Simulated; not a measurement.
`CC(F)=C=N`. Charge 0, multiplicity 1.

```xyz
9

C    -0.775    0.606    0.849
C     0.159   -0.421    0.338
F     0.634   -1.282    1.269
C     0.569   -0.548   -0.900
N     0.820   -0.728   -2.085
H    -1.111    1.251    0.037
H    -0.293    1.226    1.611
H    -1.652    0.132    1.300
H     1.650   -0.235   -2.420
```

Problem. What are the harmonic wavenumbers in cm⁻¹ at PBE0-D4/def2-TZVP (finite differences of forces, unscaled)? (Best estimate.)

Solution. The calculation gave: 192, 201, 309, 377, 451, 654, 781, 808, 998, 1057, 1100, 1248, 1392, 1427, 1457, 1497, 2162, 3041, 3102, 3150, 3438.

Problem. Is this a minimum?

Solution. Yes, all 21 modes are real.

Problem. Give the ideal-gas thermochemistry at 298.15 K and 1 bar (rigid rotor, harmonic oscillator; point group C1, symmetry number 1).

Solution. Zero-point energy 172.5 kJ/mol; H(298) − E = 189.2 kJ/mol; entropy 305.6 J/(mol·K), of which translation 162.4, rotation 107.0, vibration 36.2; G(298) − E = 98.0 kJ/mol.

Problem. And at 400, 500, 600, 800 and 1000 K?

Solution. 
```csv
T (K),H − E (kJ/mol),S (J/mol/K),G − E (kJ/mol)
400,198.5,332.6,65.5
500,209.3,356.6,31.0
600,221.4,378.6,-5.7
800,248.7,417.8,-85.5
1000,279.2,451.7,-172.5
```

Problem. Rotational constants (cm⁻¹)?

Solution. 0.3149, 0.1268, 0.09274.

Wall-clock times of runs on this molecule (9 atoms): PBE0-D4/def2-TZVP relaxation, 37 s; PBE0-D4/def2-TZVP vibrational analysis, 2.3 min. They ran on 2 threads of Arm Neoverse V2. The hosts were shared, so the times are rough. The program was a development build.
